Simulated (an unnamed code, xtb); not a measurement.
Two isomers of C4H9NO

Structure a is `CNCCC=O`, a singlet and structure b is `CC(C)C(N)=O`, a singlet. Both are isolated molecules in the gas phase, relaxed with r2SCAN-D4/def2-SVP; each stands in its lowest conformer found.

a (Å):

```yaml
atoms:
  - { symbol: C, position_ang: [-1.1011, -2.0382, 0.3080] }
  - { symbol: C, position_ang: [-1.5019, 0.1930, -0.5872] }
  - { symbol: C, position_ang: [-0.2356, 0.9071, -0.1339] }
  - { symbol: C, position_ang: [-0.3898, 2.3963, -0.0148] }
  - { symbol: N, position_ang: [-1.2622, -1.2108, -0.8707] }
  - { symbol: O, position_ang: [-1.4044, 3.0023, -0.2643] }
  - { symbol: H, position_ang: [-0.1573, -1.7963, 0.8250] }
  - { symbol: H, position_ang: [-1.9203, -1.9352, 1.0567] }
  - { symbol: H, position_ang: [-1.0385, -3.0971, 0.0145] }
  - { symbol: H, position_ang: [-2.0314, -1.5707, -1.4323] }
  - { symbol: H, position_ang: [-1.8596, 0.6836, -1.5067] }
  - { symbol: H, position_ang: [-2.2961, 0.3598, 0.1776] }
  - { symbol: H, position_ang: [0.1349, 0.5365, 0.8415] }
  - { symbol: H, position_ang: [0.5939, 0.7027, -0.8396] }
  - { symbol: H, position_ang: [0.5351, 2.9395, 0.3287] }
```

b (Å):

```yaml
atoms:
  - { symbol: C, position_ang: [-1.7018, -1.7205, 1.1796] }
  - { symbol: C, position_ang: [-0.8587, -0.8667, 0.2294] }
  - { symbol: C, position_ang: [0.2048, -0.0725, 0.9905] }
  - { symbol: C, position_ang: [-0.1626, -1.7902, -0.7729] }
  - { symbol: N, position_ang: [-0.4970, -1.6002, -2.0813] }
  - { symbol: O, position_ang: [0.6352, -2.6413, -0.4169] }
  - { symbol: H, position_ang: [-2.4901, -2.2692, 0.6400] }
  - { symbol: H, position_ang: [-2.1821, -1.0938, 1.9474] }
  - { symbol: H, position_ang: [-1.0562, -2.4588, 1.6802] }
  - { symbol: H, position_ang: [-1.5203, -0.1641, -0.3116] }
  - { symbol: H, position_ang: [0.9009, -0.7697, 1.4819] }
  - { symbol: H, position_ang: [0.7901, 0.5717, 0.3152] }
  - { symbol: H, position_ang: [-0.2584, 0.5653, 1.7596] }
  - { symbol: H, position_ang: [-1.1574, -0.8936, -2.3746] }
  - { symbol: H, position_ang: [-0.0628, -2.1921, -2.7808] }
```

Task: Estimate E(b) − E(a) at the level CCSD(T)/def2-SVP + ΔMP2/def2-TZVPP.

Result: Calculated at CCSD(T)/def2-SVP + ΔMP2/def2-TZVPP: E(b) − E(a) = −136.5 kJ/mol, so structure b lies lower.

How the difference moves with the method:

```tsv
level	geometry	E(b) − E(a) (kJ/mol)	departure from the last row (kJ/mol)	job, with rough time for the two
GFN2-xTB	GFN2-xTB	−119.0	+17.5	optimisation
HF/STO-3G	GFN2-xTB	−65.7	+70.8	single point, 1.3 s
r2SCAN-D4/def2-SVP//GFN2-xTB	GFN2-xTB	−150.6	−14.1	single point, 1.7 s
r2SCAN-D4/def2-SVP	r2SCAN-D4/def2-SVP	−150.2	−13.6	optimisation, 49 s
HF/def2-SVP	r2SCAN-D4/def2-SVP	−133.6	+3.0	part of the CCSD(T) run
MP2/def2-SVP	r2SCAN-D4/def2-SVP	−145.6	−9.1	part of the CCSD(T) run
CCSD(T)/def2-SVP	r2SCAN-D4/def2-SVP	−135.4	+1.1	single point
CCSD(T)/def2-SVP + ΔMP2/def2-TZVPP	r2SCAN-D4/def2-SVP	−136.5		single point, 27 s
```

As drawn, b has 1 C–C, 1 N–H in place of 1 C–N, 1 C–H.

The levels shown agree on the order. The largest departure from CCSD(T)/def2-SVP + ΔMP2/def2-TZVPP is that of HF/STO-3G, 70.8 kJ/mol. A small imaginary or near-zero mode remains, so no thermal terms are given. The last row adds to CCSD(T) the change of the MP2 difference between the two basis sets, here −1.1 kJ/mol.

The correlated steps freeze 6 core orbitals. Programs: unnamed code, xtb 6.7.1; the last row on 4 threads of Intel(R) Xeon(R) Platinum 8488C (Sapphire Rapids) on a shared host.

Wall time of the runs with 15 atoms in the input: unnamed code (10 runs), 0.14 to 38 s each. They ran on 4 threads of Intel Xeon Platinum 8488C (Sapphire Rapids). The machines were shared, and the unnamed code was a development build.
